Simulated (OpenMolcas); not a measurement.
# C6H10 (1,5-hexadiene), step by step

We compute a single-point energy (HF/ANO-XS-MB), then a single-point energy (CASSCF(2,2)/ANO-XS-VDZ), then a single-point energy (CASPT2(2,2)/ANO-XS-VDZ) of C6H10 (1,5-hexadiene). 

Program for the calculation: OpenMolcas 26.06.

## Step 1: The structure to begin with

C6H10: 16 atoms, total charge 0, spin state singlet. SMILES: `C=CCCC=C`. The coordinates come from a GFN2-xTB relaxation. This is one conformer, not always the lowest.

Bond lengths: C1–C2 1.319 Å, C2–C3 1.495 Å, C3–C4 1.538 Å, C4–C5 1.495 Å, C5–C6 1.320 Å, C1–H7 1.078 Å, C1–H8 1.077 Å, C2–H9 1.083 Å, C3–H10 1.094 Å, C3–H11 1.092 Å, C4–H12 1.092 Å, C4–H13 1.094 Å, C5–H14 1.083 Å, C6–H15 1.078 Å, C6–H16 1.077 Å. Some angles: C1–C2–C3 124.7°, C2–C3–C4 111.8°, C3–C4–C5 111.3°, C4–C5–C6 124.5°, C1–C2–H9 120.2°, C3–C2–H9 115.1°, C2–C1–H7 121.6°, C2–C1–H8 122.2°, C2–C3–H10 108.9°, C2–C3–H11 110.0°.

## Step 2: A single-point energy at HF/ANO-XS-MB (DKH2) (run 1)

step1.input

```
&GATEWAY
 COORD
 16
 bohr
 C      0.61434996    -0.73156967     4.59464230
 C      1.73467410     0.40158570     2.67698603
 C      2.14417775    -0.76533908     0.13734529
 C      0.86383161     0.76756896    -1.97289297
 C     -1.94698483     0.75927306    -1.68603255
 C     -3.53915468    -0.07674178    -3.41360127
 H     -0.09320129    -2.63656479     4.44465474
 H      0.35942591     0.18141371     6.39581586
 H      2.42279897     2.31994117     2.87361203
 H      4.17483965    -0.83554241    -0.24732736
 H      1.41561274    -2.69520299     0.12111255
 H      1.38335511    -0.02018228    -3.80759027
 H      1.54961322     2.71682145    -1.88917810
 H     -2.63698053     1.48337832     0.09858701
 H     -2.89284944    -0.81509557    -5.19935466
 H     -5.55352714    -0.05370602    -3.12677864
 BASIS=ANO-XS-MB
 GROUP=NoSym

&SEWARD
 RELATIVISTIC=R02E00

&SCF
 PRORBITALS=0
```

Started as:

```console
$ export MOLCAS_MEM=1860
$ pymolcas step1.input > step1.log
```

What it wrote:

```text
--- Start Module: gateway ---
[...]
--- Stop Module: gateway /rc=_RC_ALL_IS_WELL_ ---
--- Start Module: seward ---
[...]
      Basis functions           40
--- Stop Module: seward /rc=_RC_ALL_IS_WELL_ ---
[...]
--- Start Module: scf ---
[...]
       Convergence after  10 Iterations
[...]
::    Total SCF energy                               -232.4068426773
[...]
      Total spin, S                                     0.0000000000
[...]
      Total electronic charge=   46.000000
      Total            charge=   -0.000000
[...]
      Dipole Moment (debye):
      Origin of the operator (angstrom)=   -0.0091    0.0251    0.0238
                   X=  3.9228E-01               Y=  1.1529E-01               Z= -7.3240E-02           Total=  4.1538E-01
      Quadrupole Moment (debye*angstrom):
[...]
--- Stop Module: scf /rc=_RC_ALL_IS_WELL_ ---
[...]
```

Wall time 2.4 s (1 thread of Arm Neoverse V1, shared host); peak memory 0.38 GiB.

## Step 3: A single-point energy at CASSCF(2,2)/ANO-XS-VDZ (DKH2, RICD fitting) (run 2)

step2.input

```
&GATEWAY
COORD
16
bohr
C      0.61434996    -0.73156967     4.59464230
C      1.73467410     0.40158570     2.67698603
C      2.14417775    -0.76533908     0.13734529
C      0.86383161     0.76756896    -1.97289297
C     -1.94698483     0.75927306    -1.68603255
C     -3.53915468    -0.07674178    -3.41360127
H     -0.09320129    -2.63656479     4.44465474
H      0.35942591     0.18141371     6.39581586
H      2.42279897     2.31994117     2.87361203
H      4.17483965    -0.83554241    -0.24732736
H      1.41561274    -2.69520299     0.12111255
H      1.38335511    -0.02018228    -3.80759027
H      1.54961322     2.71682145    -1.88917810
H     -2.63698053     1.48337832     0.09858701
H     -2.89284944    -0.81509557    -5.19935466
H     -5.55352714    -0.05370602    -3.12677864
BASIS = ANO-XS-MB
GROUP = NoSym
&SEWARD
RELATIVISTIC = R02E00
&RASSCF
FILEORB = $CurrDir/step1.ScfOrb
SPIN = 1
NACTEL = 2 0 0
INACTIVE = 22
RAS2 = 2
ORBLISTING = Nothing
>>> COPY $Project.RunFile RUNFIL1
>>> COPY $Project.RasOrb INPORB
&GATEWAY
COORD
16
bohr
C      0.61434996    -0.73156967     4.59464230
C      1.73467410     0.40158570     2.67698603
C      2.14417775    -0.76533908     0.13734529
C      0.86383161     0.76756896    -1.97289297
C     -1.94698483     0.75927306    -1.68603255
C     -3.53915468    -0.07674178    -3.41360127
H     -0.09320129    -2.63656479     4.44465474
H      0.35942591     0.18141371     6.39581586
H      2.42279897     2.31994117     2.87361203
H      4.17483965    -0.83554241    -0.24732736
H      1.41561274    -2.69520299     0.12111255
H      1.38335511    -0.02018228    -3.80759027
H      1.54961322     2.71682145    -1.88917810
H     -2.63698053     1.48337832     0.09858701
H     -2.89284944    -0.81509557    -5.19935466
H     -5.55352714    -0.05370602    -3.12677864
BASIS = ANO-XS-VDZ
GROUP = NoSym
RICD
&SEWARD
RELATIVISTIC = R02E00
>>> COPY $Project.RunFile RUNFIL2
&EXPBAS
&RASSCF
FILEORB = $Project.ExpOrb
SPIN = 1
NACTEL = 2 0 0
INACTIVE = 22
RAS2 = 2
ORBLISTING = Nothing
ORBAPPEAR = Compact
```

Started as:

```console
$ export MOLCAS_MEM=1860
$ pymolcas step2.input > step2.log
```

What it wrote:

```text
--- Start Module: gateway ---
[...]
      Basis functions           40
[...]
      Number of active orbitals                  2
[...]
      Spin quantum number                      0.0
[...]
      Active orbitals                            2
[...]
      Number of CSFs                             3
[...]
      Number of root(s) required                 1
[...]
      Convergence after 15 iterations
[...]
      printout of CI-coefficients larger than  0.05 for root  1
      energy=    -232.435705
      conf/sym  11     Coeff  Weight
             1  20   0.97694 0.95442
             3  02  -0.21350 0.04558
      Natural orbitals and occupation numbers for root  1
      sym 1:   1.908839   0.091161
      ************************************************************************************************************************
      *                                                    Final results                                                     *
[...]
::    RASSCF root number  1 Total energy:   -232.43570456
[...]
      Basis functions           74
[...]
      Convergence after 10 iterations
[...]
      Natural orbitals and occupation numbers for root  1
      sym 1:   1.914639   0.085361
      ************************************************************************************************************************
      *                                                    Final results                                                     *
[...]
::    RASSCF root number  1 Total energy:   -233.01011824
[...]
      Total electronic charge=   46.000000
      Total            charge=   -0.000000
[...]
      Dipole Moment (debye):
      Origin of the operator (angstrom)=   -0.0091    0.0251    0.0238
                   X=  3.3941E-01               Y=  6.2142E-02               Z=  3.8543E-02           Total=  3.4719E-01
      Quadrupole Moment (debye*angstrom):
[...]
```

Wall time 5.7 s (1 thread of Arm Neoverse V1, shared host); peak memory 0.38 GiB.

## Step 4: The energy at CASPT2(2,2)/ANO-XS-VDZ (DKH2, RICD fitting, ipea shift 0.25 Eh, pt2 variant SS) (run 3)

step3.inp

```
* C6H10 CASPT2
&GATEWAY
Coord
16
bohr
C      0.61434996    -0.73156967     4.59464230
C      1.73467410     0.40158570     2.67698603
C      2.14417775    -0.76533908     0.13734529
C      0.86383161     0.76756896    -1.97289297
C     -1.94698483     0.75927306    -1.68603255
C     -3.53915468    -0.07674178    -3.41360127
H     -0.09320129    -2.63656479     4.44465474
H      0.35942591     0.18141371     6.39581586
H      2.42279897     2.31994117     2.87361203
H      4.17483965    -0.83554241    -0.24732736
H      1.41561274    -2.69520299     0.12111255
H      1.38335511    -0.02018228    -3.80759027
H      1.54961322     2.71682145    -1.88917810
H     -2.63698053     1.48337832     0.09858701
H     -2.89284944    -0.81509557    -5.19935466
H     -5.55352714    -0.05370602    -3.12677864
Basis = ANO-XS-VDZ
Group = NoSym
RICD
&SEWARD
Relativistic = R02E00
&RASSCF
FileOrb = $CurrDir/step2.RasOrb
Spin = 1
Nactel = 2 0 0
Inactive = 22
Ras2 = 2
OrbListing = Nothing
OrbAppear = Compact
&CASPT2
Imaginary = 0.2
```

Started as:

```console
$ export MOLCAS_MEM=1860
$ pymolcas step3.inp > step3.log
```

What it wrote:

```text
--- Start Module: gateway ---
[...]
--- Stop Module: gateway /rc=_RC_ALL_IS_WELL_ ---
[...]
      Basis functions           74
[...]
--- Start Module: rasscf ---
[...]
      Number of active orbitals                  2
[...]
      Spin quantum number                      0.0
[...]
      Active orbitals                            2
[...]
      Number of CSFs                             3
[...]
      Number of root(s) required                 1
[...]
      Convergence after  4 iterations
[...]
      printout of CI-coefficients larger than  0.05 for root  1
      energy=    -233.010118
      conf/sym  11     Coeff  Weight
             1  20   0.97843 0.95732
             3  02  -0.20659 0.04268
      Natural orbitals and occupation numbers for root  1
      sym 1:   1.914639   0.085361
      ************************************************************************************************************************
      *                                                    Final results                                                     *
[...]
::    RASSCF root number  1 Total energy:   -233.01011824
[...]
      Total electronic charge=   46.000000
      Total            charge=   -0.000000
[...]
      Dipole Moment (debye):
      Origin of the operator (angstrom)=   -0.0091    0.0251    0.0238
                   X=  3.3939E-01               Y=  6.2146E-02               Z=  3.8525E-02           Total=  3.4718E-01
      Quadrupole Moment (debye*angstrom):
[...]
--- Stop Module: rasscf /rc=_RC_ALL_IS_WELL_ ---
[...]
--- Start Module: caspt2 ---
[...]
      E2 (Variational):          -0.4983234190
      Total energy:            -233.5084416608
[...]
      Reference weight:           0.83654
[...]
::    CASPT2 Root  1     Total energy:   -233.50844166
[...]
--- Stop Module: caspt2 /rc=_RC_ALL_IS_WELL_ ---
[...]
```

It took 3.3 s on 1 thread of Arm Neoverse V1, shared host; peak memory 0.083 GiB.

## Step 5: Summary of results

| quantity | value |
| --- | --- |
| run 1, HF/ANO-XS-MB: total energy | -232.40684 Eh |
| run 1, HF/ANO-XS-MB: dipole moment | 0.42 D |
| run 1, HF/ANO-XS-MB: HOMO energy | -12.43 eV |
| run 1, HF/ANO-XS-MB: LUMO energy | 2.82 eV |
| run 1, HF/ANO-XS-MB: HOMO–LUMO gap | 15.25 eV |
| run 2, CASSCF(2,2)/ANO-XS-VDZ: total energy | -233.01012 Eh |
| run 2, CASSCF(2,2)/ANO-XS-VDZ: dipole moment (CASSCF density) | 0.35 D |
| run 3, CASPT2(2,2)/ANO-XS-VDZ: total energy | -233.50844 Eh |
| run 3, CASPT2(2,2)/ANO-XS-VDZ: dipole moment (CASSCF density) | 0.35 D |

In words: Mulliken charges (run 1, HF/ANO-XS-MB) run from -0.52 on C6 to +0.26 on H14. Mulliken charges (run 2, CASSCF(2,2)/ANO-XS-VDZ) run from -0.38 on C6 to +0.18 on H14; they depend strongly on the basis.
